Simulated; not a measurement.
The same path of C₂H₇Al (10 atoms, charge 0, multiplicity 1) was run twice with different band settings. Lost on the way: Al1–H2, Al1–C3. Made: H2–C3.

All numbers below come from an electronic-structure code, RKS PBE0-D4/def2-SVP.

Relaxed end points:

```xyz
10
Properties=species:S:1:pos:R:3
Al 0.126 -0.087 0.462
H -0.217 -0.303 2.008
C 2.008 0.031 -0.068
H 2.554 -0.886 0.215
H 2.153 0.187 -1.148
H 2.516 0.856 0.462
C -1.358 0.038 -0.810
H -1.911 -0.917 -0.852
H -2.093 0.797 -0.492
H -1.041 0.282 -1.837
```

```xyz
10
Properties=species:S:1:pos:R:3
Al -1.376 -1.010 0.917
H 1.616 0.193 1.359
C 2.042 0.244 0.346
H 2.069 -0.763 -0.091
H 1.431 0.905 -0.284
H 3.064 0.640 0.407
C -1.506 -0.181 -0.897
H -2.464 -0.429 -1.392
H -1.443 0.923 -0.854
H -0.697 -0.522 -1.570
```

Common settings: movable images 9; climbing image yes; spring 5.0 eV/Å²; optimiser quadratic models (default); start path through a guess of the saddle point; iteration limit 60; end points relaxed.

| run | force threshold |
| --- | --- |
| 1 | 0.03 eV/Å |
| 2 | 0.2 eV/Å |

**Question.** What does each run give, and how far can it be trusted?

**Answer.** Run 1: converged after 27 iterations, highest image 3.119 eV above the first end. Neighbouring images differ by up to 2.4 eV, so the band resolves the path poorly. A vibrational analysis at the climbing image gives one clearly imaginary mode, 1294i cm⁻¹: a first-order saddle point.
Run 2: converged after 15 iterations, highest image 3.144 eV above the first end. The threshold of 0.2 eV/Å is loose, so the images may lie well off the minimum-energy path. Neighbouring images differ by up to 2.0 eV, so the band resolves the path poorly. The order of the point at the top wasn't checked.
The orbitals stay closed-shell, which can raise the energy where a bond breaks towards radicals; this wasn't checked here.

Wall times: PBE0-D4/def2-SVP relaxation (2 runs, 10 atoms), 13 to 21 s each; PBE0-D4/def2-SVP vibrational analysis, 1.9 min; PBE0-D4/def2-SVP path search (2 runs, 10 atoms), 5.8 to 10 min each. They ran on one thread of Arm Neoverse V1. Launch command: `dft run input.yaml --threads 1 --pin off --max-ram 2048MiB --backend cpu --events-out ev --progress --plain --runs-dir out`. The times give a sense of scale, and aren't a controlled comparison. The hosts were shared, and the program was a development build.
